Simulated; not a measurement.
Reaction: CHCl3 (chloroform, SMILES ClC(Cl)Cl) → CHCl2 (SMILES Cl[CH]Cl, doublet) + Cl (doublet) (the C-Cl bond breaks)
Each species at its own B3LYP-D3(BJ)/def2-TZVP minimum.

Total energies in hartree. UHF or UKS for unpaired electrons; spin-orbit terms are left out. Correlated methods leave the cores frozen. No relativity.

```csv
species,HF/cc-pV(T+d)Z,CCSD(T)/cc-pV(T+d)Z,HF/cc-pV(Q+d)Z,CCSD(T)/cc-pV(Q+d)Z,CCSD(T)/cc-pV(D+d)Z,CCSDT(Q)/cc-pV(D+d)Z
"1: CHCl3 (chloroform, SMILES ClC(Cl)Cl)",-1417.00330,-1417.82624,-1417.01685,-1417.90898,-1417.56261,-1417.56485
"2: CHCl2 (SMILES Cl[CH]Cl, doublet)",-957.45208,-958.03660,-957.46212,-958.09462,-957.85047,-957.85237
3: Cl (doublet),-459.48556,-459.67356,-459.48916,-459.69449,-459.60403,-459.60445
```

Question: Work out the bond dissociation energy (0 K, harmonic B3LYP-D3(BJ) zero-point energies) in kcal/mol: take Hartree-Fock from cc-pV(Q+d)Z, extrapolate the CCSD(T) correlation energy as X^-3 (X = 3, 4), and add CCSDT(Q) - CCSD(T) in cc-pV(D+d)Z. The further terms named in the bracket sum to -0.00420 hartree. 1 hartree = 627.51 kcal/mol.

Answer: 
Species 1: correlation (64·(-0.89213) - 27·(-0.82294))/37 = -0.94262; step -0.00224; E1 = -1417.01685 + (-0.94262) + (-0.00224) = -1417.96171
Species 2: correlation (64·(-0.63250) - 27·(-0.58452))/37 = -0.66751; step -0.00190; E2 = -957.46212 + (-0.66751) + (-0.00190) = -958.13153
Species 3: correlation (64·(-0.20533) - 27·(-0.18800))/37 = -0.21798; step -0.00042; E3 = -459.48916 + (-0.21798) + (-0.00042) = -459.70756
-1·E1 +1·E2 +1·E3 -0.00420 = 0.11842 hartree = 74.3 kcal/mol.
